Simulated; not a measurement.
Reactions of C₄H₇ClO, SMILES `C=COCCCl`.

Computed with an electronic-structure code on PBE0-D4/def2-TZVP structures; ΔE is electronic, products minus reactants. CCSD(T)/CBS adds triple-zeta CCSD(T) − MP2 to the extrapolated MP2 energy (def2 sets, frozen cores). This one scheme is used for every species. Double bonds are as drawn, so ΔE can hold a change between cis and trans. Functionals use def2-TZVPP. B3LYP here is the variant with VWN-RPA as its local correlation; programs differ in this. One conformer a species, not always the lowest.

```
                           reaction  r2SCAN-D4 (kcal/mol)  B3LYP-D4 (kcal/mol)  CCSD(T)/CBS(def2) (kcal/mol)
        `C=COCCCl` → `C/C(Cl)=C/CO`                  -7.8                 -7.3                          -8.2
`C=COCCCl` + H₂O → `C=COCO` + `CCl`                   6.6                  6.7                           9.5
      `C=COCCCl` → `C/C(O)=C(\C)Cl`                 -18.6                -16.7                         -17.0
        `C=COCCCl` → `CC(Cl)/C=C/O`                 -10.6                 -9.8                         -10.3
 `C=COCCCl` + H₂O → `C=COCCO` + HCl                   3.5                  3.6                           5.3
          `C=COCCCl` → `C=CC(Cl)OC`                   1.5                  1.2                           1.7
  `C=COCCCl` + H₂ → `C=COC` + `CCl`                 -11.1                -12.0                         -10.6
        `C=COCCCl` → `C/C(O)=C/CCl`                 -14.1                -13.1                         -13.1
   `C=COCCCl` + H₂ → `C=COCC` + HCl                 -19.9                -20.0                         -19.9
        `C=COCCCl` → `C=C(Cl)C(C)O`                  -7.3                 -6.4                          -8.5
```

Largest T1 diagnostic: 0.012, for `C=COCO`.

Wall-clock times of runs on species here (2 to 14 atoms): PBE0-D4/def2-TZVPP single point (15 runs), 0.05 to 15 s each on 2 to 4 threads, plus one NVIDIA H100 GPU for 8 of the runs; PBE0-D4/def2-TZVP relaxation (15 runs), 0.15 to 37 s each on 2 to 4 threads, plus one NVIDIA H100 GPU for 8 of the runs. They ran on various AMD EPYC and Arm Neoverse processors (where recorded). Some hosts and some GPUs were shared, and the program was a development build.
